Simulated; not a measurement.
A nudged elastic band was laid between two geometries of CHO2 (4 atoms, charge 0, multiplicity 2).

Computed with UKS PBE0-D4/cc-pVDZ.

```
movable images  : 7
climbing image  : yes
spring          : 5.0 eV/Å²
optimiser       : quadratic models (default)
start path      : through a guess of the saddle point
force threshold : 0.05 eV/Å
iteration limit : 60
end points      : relaxed
```

First end point:

```xyz
4
Properties=species:S:1:pos:R:3
O -1.160 0.005 0.525
C -0.051 -0.070 0.070
O 1.011 -0.725 0.113
H 0.256 0.730 -0.728
```

Last end point:

```xyz
4
Properties=species:S:1:pos:R:3
O -0.688 0.301 0.063
C 0.529 -0.239 -0.061
O 0.946 -1.181 0.517
H -0.731 1.059 -0.538
```

Problem. What changes between the two ends?

Solution. Bonds broken: C2–H4. Bonds formed: O1–H4.

Problem. What energy profile does the band end with?

Solution. It converged. The highest image is number 4 of 0 to 8, 99.2 kJ/mol above the first end and 146.6 kJ/mol above the last; the last end lies 47.4 kJ/mol below the first. A vibrational analysis at the climbing image gives one clearly imaginary mode, 1853i cm⁻¹: a first-order saddle point.

```
image  path coordinate (Å)  energy (kJ/mol)  C2–H4 (Å)  O1–H4 (Å)
    0                 0.00              0.0       1.17       2.02
    1                 0.22              0.0       1.17       1.85
    2                 0.43             13.8       1.20       1.66
    3                 0.65             60.5       1.25       1.45
    4                 0.87             99.2       1.32       1.23
    5                 1.05             63.2       1.42       1.07
    6                 1.23              4.9       1.56       0.99
    7                 1.41            -34.0       1.72       0.97
    8                 1.59            -47.4       1.87       0.97
```

Problem. What is the geometry of the highest image?

Solution. 
```xyz
4
Properties=species:S:1:pos:R:3
O -0.951 0.232 0.247
C 0.260 -0.171 0.007
O 1.050 -0.990 0.310
H -0.303 0.869 -0.585
```

Problem. What are the harmonic wavenumbers there?

Solution. 1853i, 536, 683, 1201, 1903, 2226 cm⁻¹.

Run time: 2.9 min on 1 thread of Arm Neoverse V2, on a shared host, peak memory 0.1 GiB.
